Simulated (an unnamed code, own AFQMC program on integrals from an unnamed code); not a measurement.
# Atomization energy of C3H8AlClO, singlet, worked out

```csv
atom,x (Å),y (Å),z (Å)
C,-0.0917,0.0853,1.7114
C,-0.1175,-0.4452,0.2763
C,1.2649,-0.8927,-0.2057
Al,-0.9818,0.7736,-0.9863
O,-0.5592,0.7368,-2.6308
Cl,-2.4843,2.1296,-0.3689
H,0.5576,0.9721,1.8050
H,-1.0912,0.3773,2.0693
H,0.3025,-0.6743,2.4095
H,-0.7825,-1.3335,0.2599
H,1.9814,-0.0544,-0.2168
H,1.6871,-1.6657,0.4608
H,1.2393,-1.3093,-1.2244
H,-0.9375,1.2713,-3.3306
```

Basis def2-SVP. Noble-gas cores (and the filled d shells of Ga–Kr and In–Xe) are frozen. The unnamed code and our own AFQMC program on the same integrals; the CISD trial comes from CCSD amplitudes, and released means the phaseless constraint is let go. Uncertainties: one standard error, sampling alone.

Total energies in eV. CBS is CCSD(T) at the limit of def2-TZVPP/QZVPP (MP2 extrapolated, CCSD(T) minus MP2 added); the highest rung of each member is named.

Cautions: C₃H₈AlClO (singlet): the released value is read at 0.63 1/Eh with a noise of 16 meV, more than in the cases checked, later times being too noisy (meV from the phaseless value at times in 1/Eh: -13 ± 14 at 0.21, -44 ± 17 at 0.42, -19 ± 16 at 0.63, -3 ± 23 at 0.90).

```tsv
member	count	CCSD(T)/def2-SVP	highest rung in def2-SVP	which	CCSD(T)/CBS
C (triplet)	+3	-1026.2885	-1026.2976	FCI	-1028.3711
Al (doublet)	+1	-6580.6238	-6580.6306	FCI	-6583.4737
O (triplet)	+1	-2036.4313	-2036.4367	FCI	-2041.0257
Cl (doublet)	+1	-12502.1624	-12502.1710	FCI	-12509.3370
H (doublet)	+8	-13.5861	-13.5861	FCI	-13.6059
C₃H₈AlClO, singlet	-1	-24360.0356	-24360.1246 ± 0.0164	released AFQMC	-24383.7601
```

Task: Work out the best estimate of the atomization energy: the CCSD(T)/CBS difference plus the step from CCSD(T) to the highest rung.

Result: Sums with the counts: CCSD(T)/CBS 55.9632 eV, highest rung 53.3047 eV, CCSD(T)/def2-SVP 53.2638 eV. The step is 53.3047 − 53.2638 = 0.0409 eV, so the best estimate is 55.9632 + (0.0409) = 56.0041 eV, with sampling noise 0.016 eV. The basis set is worth 2.699 eV of it. Zero-point, core-correlation and spin–orbit terms aren't in it. Past Ne the Hartree–Fock part of each CBS total tends to overshoot, since the cores don't follow the formula; that largely cancels in the difference.

Best estimates are given only where the step beyond CCSD(T) is under 0.3 eV and no member's determinant is very poor (T1 over 0.05, or 0.07 for open shells, ⟨S²⟩ too high by 0.3, two states mixed), so the hardest cases are missing from such tables.

Each member of a difference takes its own highest rung, so a best estimate needn't equal the limit plus the step of one row. Released energies are given only where the last usable release times agree within the noise; a slower fall can still hide under it.

Cost (inputs of 14 atoms), wall time on AMD EPYC 7R13 (Zen 3), for example: CCSD(T)/def2-SVP in the unnamed code, 4.6 s on one NVIDIA H100 GPU, with one thread; PBE/def2-SVP in the unnamed code, 6 s on one thread. Each time covers all that its run computed. The hosts and some GPUs were shared with other jobs. The unnamed code was a development build.
